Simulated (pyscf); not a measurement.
Optimised with ωB97X-D3(BJ)/def2-SVP in PySCF.

Estimate by transition-state theory the rate constant of H₂O + HO–GaH–F → HO–Ga(OH)–F + H₂ (singlet surface; H–O, Ga–H broken, Ga–O, H–H formed) at 298 K, with ωB97M-D3(BJ)/def2-TZVP energies (ideal gas, 1 atm, RRHO with modes under 100 cm⁻¹ raised to 100, one conformer, R ln 2 for chiral ones without a mode under 150 cm⁻¹; no tunnelling).

The electronic barrier is 17.4 kcal/mol and the thermal terms add +8.9, so ΔG‡ = 26.3 kcal/mol. With k_BT/h = 6.21e+12 s⁻¹ and RT = 0.592 kcal/mol, and a volume of 4.06e-20 cm³ per molecule at 1 atm, k = 1.3e-26 cm³ molecule⁻¹ s⁻¹. Wigner's tunnelling factor for 1322i cm⁻¹ would be 2.70, likely too low at so high a frequency. A shift of 1 kcal/mol in the barrier changes k by a factor 5.4. On the reactant side the descent ends in an adduct with a Ga–O contact, 18.2 kcal/mol under the separated species and 34.0 kcal/mol under the saddle at ωB97X-D3(BJ)/def2-TZVP. What is counted as formed (Ga–O) is already present as a longer contact in the reactant adduct; forming that adduct is a step of its own. At the saddle there is also a short Ga–H contact that neither side keeps. This is the saddle that the search found; another between the same sides may lie lower. Elements up to Kr have no core potential and no relativistic terms here.
